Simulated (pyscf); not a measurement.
# Four-centre exchange: `[AsH2][InH2]` + `[OH2]` -> `[AsH3]` + `[OH][InH2]`

Gas phase, singlet surface, charge 0. Bonds broken: As1–In2, O7–H8. Bonds formed: As1–H8, In2–O7. Single points on ωB97X-D3(BJ)/def2-SVP structures (PySCF, gas phase).

Transition state (Å):

```xyz
9

As    -1.6365    -0.9370    -0.7775
In    -0.7197     0.9451     0.9273
H     -1.7398    -2.4218    -0.5944
H     -2.6342    -0.7111    -1.8747
H     -0.2620     0.1901     2.3939
H     -1.4972     2.4343     0.5647
O      0.7735     0.5420    -0.5600
H     -0.1238    -0.3966    -1.1861
H      1.1069     1.2768    -1.0909
```

One imaginary mode, 1040i cm⁻¹; descent along it reached the two sides named, in the forms told below.

| bond | change | reactant side (Å) | saddle | product side |
|---|---|---|---|---|
| As1–In2 | breaks | 2.582 | 2.7 | 2.8 |
| O7–H8 | breaks | 0.969 | 1.442 | 3.1 |
| As1–H8 | forms | 3.1 | 1.657 | 1.502 |
| In2–O7 | forms | 2.410 | 2.146 | 2.045 |

Electronic energies relative to the separated reactants (eV):

```json
[
 {"level": "ωB97X-D3(BJ)/def2-TZVP", "barrier": "0.61", "reaction energy": "+0.50", "reverse barrier": "0.10"},
 {"level": "PBE/def2-TZVP", "barrier": "0.54", "reaction energy": "+0.29", "reverse barrier": "0.24"},
 {"level": "r²SCAN/def2-TZVP", "barrier": "0.50", "reaction energy": "+0.28", "reverse barrier": "0.22"},
 {"level": "B3LYP-D3(BJ)/def2-TZVP", "barrier": "0.64", "reaction energy": "+0.30", "reverse barrier": "0.34"},
 {"level": "PBE0-D3(BJ)/def2-TZVP", "barrier": "0.61", "reaction energy": "+0.41", "reverse barrier": "0.19"},
 {"level": "M06-2X/def2-TZVP", "barrier": "0.59", "reaction energy": "+0.29", "reverse barrier": "0.30"},
 {"level": "ωB97M-D3(BJ)/def2-TZVP", "barrier": "0.72", "reaction energy": "+0.29", "reverse barrier": "0.43"},
 {"level": "HF/def2-TZVP", "barrier": "1.24", "reaction energy": "+0.30", "reverse barrier": "0.94"}
]
```

With ωB97M-D3(BJ)/def2-TZVP energies and thermal terms (ideal gas, 1 atm, RRHO with modes under 100 cm⁻¹ raised to 100, one conformer, R ln 2 for rigid chiral ones), in eV:

| T (K) | ΔH‡ | ΔG‡ | ΔH | ΔG |
|---|---|---|---|---|
| 298 | 0.63 | 1.09 | +0.22 | +0.23 |
| 600 | 0.65 | 1.56 | +0.20 | +0.25 |
| 900 | 0.68 | 2.00 | +0.20 | +0.28 |
| 1200 | 0.72 | 2.44 | +0.21 | +0.31 |

On the reactant side the descent ends in an adduct with a In–O contact, 0.63 eV under the separated species and 1.24 eV under the saddle at ωB97X-D3(BJ)/def2-TZVP. On the product side the descent ends in an adduct with a As–In contact, 0.58 eV under the separated species and 0.68 eV under the saddle at ωB97X-D3(BJ)/def2-TZVP. What is counted as formed (In–O) is already present as a longer contact in the reactant adduct; forming that adduct is a step of its own. What is counted as broken (As–In) persists as a longer contact in the product adduct; parting that adduct is a step of its own. This is the saddle that the search found; another between the same sides may lie lower. Elements up to Kr have no core potential and no relativistic terms here. Elements past Kr carry the def2 core potentials, without spin-orbit coupling.
